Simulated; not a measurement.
# SiH₂ (triplet): trial inputs and their diagnosis at distance H1–H2 along a hydrogen transfer = 0.745 Å

2 inputs are run for SiH₂ (triplet) as typed; the log has to tell whether the result can be used and what must change.

The runs use an electronic-structure code, Gaussian basis; the settings change from run to run.

14 further runs of the same task are left out: 2 that didn't finish, 12 set aside as unsound or not needed.

## Step 1: The system

The geometry derives from fragments relaxed apart (PBE0/def2-TZVP) and kept rigid, so it is no stationary point. A hydrogen atom is moved between rigid fragments.

3 atoms, charge 0, spin multiplicity 3.

Atoms are counted from 1 here; the program's logs count them from 0.

Bond lengths: H1–H2 0.745 Å.

## Step 2: Attempt 1

File in.yaml:

```yaml
crystal:
  periodic: [false, false, false]
  atoms:
    - {symbol: H, position_ang: [0.000000, 0.000000, -1.084000]}
    - {symbol: H, position_ang: [0.000000, 0.000000, -0.339000]}
    - {symbol: Si, position_ang: [0.000000, 0.000000, 1.423000]}
basis:
  gaussian: {orbitals: cc-pVDZ}
correlation: {active_space: {window: {electrons: 4, orbitals: 4}}}
magnetization: {spin_polarized: true, initial_magnetization: 2}
```

Command:

```console
$ dft run in.yaml --threads 1 --pin off --events-out ev --progress --plain --max-ram 2393MiB
```

The log of the run:

```text
Error: invalid value for `correlation.active_space`: it starts from restricted Hartree–Fock orbitals; set hamiltonian.xc: hf without magnetization.spin_polarized
```

Run time: 0.03 s. Hardware: 1 thread of Arm Neoverse V1, shared host.

What is wrong: The run was refused. An active space is asked on unrestricted orbitals. Cure: drop spin_polarized: true.

## Step 3: Attempt 2

File in.yaml:

```yaml
crystal:
  periodic: [false, false, false]
  atoms:
    - {symbol: H, position_ang: [0.000000, 0.000000, -1.084000]}
    - {symbol: H, position_ang: [0.000000, 0.000000, -0.339000]}
    - {symbol: Si, position_ang: [0.000000, 0.000000, 1.423000]}
basis:
  gaussian: {orbitals: def2-SVP, fitting: {mean_field: def2-universal-jkfit}}
magnetization: {spin_polarized: false, initial_magnetization: 2}
correlation: {method: fic_mrcisd_q, electrons: outside_noble_gas}
accuracy: high
scf: {lower_state_search: off}
```

Same command.

The log of the run:

```text
Error: this correlation method needs an active space: name one as the reference
```

It took 0.03 s on 1 thread of Arm Neoverse V1, shared host.

Diagnosis: The run was refused. This method needs an active space and has none. Cure: add an active_space block.

## Step 4: Summary

```tsv
attempt	level	ended	cause	time
1	CASSCF(4,4)/cc-pVDZ	refused	an active space is asked on unrestricted orbitals	0.03 s
2	'fic_mrcisd_q'/def2-SVP	refused	this method needs an active space and has none	0.03 s
```

2 refused.
